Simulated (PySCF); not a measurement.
Molecule: `C(CCC)NC`, C$_{5}$H$_{13}$N.

Molfile (atoms numbered from 1):
```
C5H13N
     RDKit          3D

 19 18  0  0  0  0  0  0  0  0999 V2000
   -2.9743    0.7482   -0.1797 C   0  0  0  0  0  0  0  0  0  0  0  0
   -1.5523    0.5629   -0.6845 C   0  0  0  0  0  0  0  0  0  0  0  0
   -0.5887    0.0859    0.3920 C   0  0  0  0  0  0  0  0  0  0  0  0
    0.8285   -0.1274   -0.1105 C   0  0  0  0  0  0  0  0  0  0  0  0
    1.7211   -0.5146    0.9538 N   0  0  0  0  0  0  0  0  0  0  0  0
    3.0803   -0.7335    0.5339 C   0  0  0  0  0  0  0  0  0  0  0  0
   -3.6466    1.1017   -0.9762 H   0  0  0  0  0  0  0  0  0  0  0  0
   -3.0136    1.4833    0.6402 H   0  0  0  0  0  0  0  0  0  0  0  0
   -3.3868   -0.1973    0.2083 H   0  0  0  0  0  0  0  0  0  0  0  0
   -1.1817    1.5147   -1.1050 H   0  0  0  0  0  0  0  0  0  0  0  0
   -1.5474   -0.1555   -1.5234 H   0  0  0  0  0  0  0  0  0  0  0  0
   -0.9664   -0.8604    0.8236 H   0  0  0  0  0  0  0  0  0  0  0  0
   -0.5580    0.8084    1.2253 H   0  0  0  0  0  0  0  0  0  0  0  0
    0.8128   -0.8583   -0.9543 H   0  0  0  0  0  0  0  0  0  0  0  0
    1.2044    0.8164   -0.5474 H   0  0  0  0  0  0  0  0  0  0  0  0
    1.3589   -1.3421    1.4221 H   0  0  0  0  0  0  0  0  0  0  0  0
    3.5130    0.2096    0.1597 H   0  0  0  0  0  0  0  0  0  0  0  0
    3.2010   -1.4866   -0.2773 H   0  0  0  0  0  0  0  0  0  0  0  0
    3.6958   -1.0554    1.3876 H   0  0  0  0  0  0  0  0  0  0  0  0
  1  2  1  0
  2  3  1  0
  3  4  1  0
  4  5  1  0
  5  6  1  0
  1  7  1  0
  1  8  1  0
  1  9  1  0
  2 10  1  0
  2 11  1  0
  3 12  1  0
  3 13  1  0
  4 14  1  0
  4 15  1  0
  5 16  1  0
  6 17  1  0
  6 18  1  0
  6 19  1  0
M  END
```

Geometry PBE0-D3(BJ)/def2-SVP throughout; GIAO in PySCF 2.14, gas phase, one conformer, non-relativistic; equivalent atoms averaged; functional PBE0.

For orientation, 6-31G gives these shifts δ (against TMS, NH3 at the same level): C3 34.7, C2 22.6, C1 16.6, N5 31.7, H14/H15 2.50, H12/H13 1.66, H7/H8/H9 1.12, H10/H11 1.45, H16 -0.73 ppm.

A run gave: C3 33.7, C2 22.2, C1 16.1, N5 30.7, H14/H15 2.41, H12/H13 1.47, H7/H8/H9 0.99, H10/H11 1.38, H16 -0.59 ppm (shifts δ (against TMS, NH3 at the same level)).

Problem. Which basis set was used in that run?
A. pcSseg-0
B. 6-31G*
C. 6-311+G(2d,p)
D. pcSseg-1
E. cc-pVDZ

Solution. B. C3 tells them apart best: 6-31G* gives 33.7, pcSseg-1 gives 36.9, 6-311+G(2d,p) gives 36.9, cc-pVDZ gives 37.2, pcSseg-0 gives 36.8 ppm.

Wall-clock times with 19 atoms in the input: PBE0/6-31G NMR shielding, 6.3 s; PBE0/pcSseg-0 NMR shielding, 7.2 s; PBE0/6-31G* NMR shielding, 12 s; PBE0/cc-pVDZ NMR shielding, 17 s; PBE0/pcSseg-1 NMR shielding, 24 s; PBE0/6-311+G(2d,p) NMR shielding, 31 s. They ran on one thread of Arm Neoverse V1 (where recorded). Each time covers all that its run computed. Some hosts were shared with other jobs.
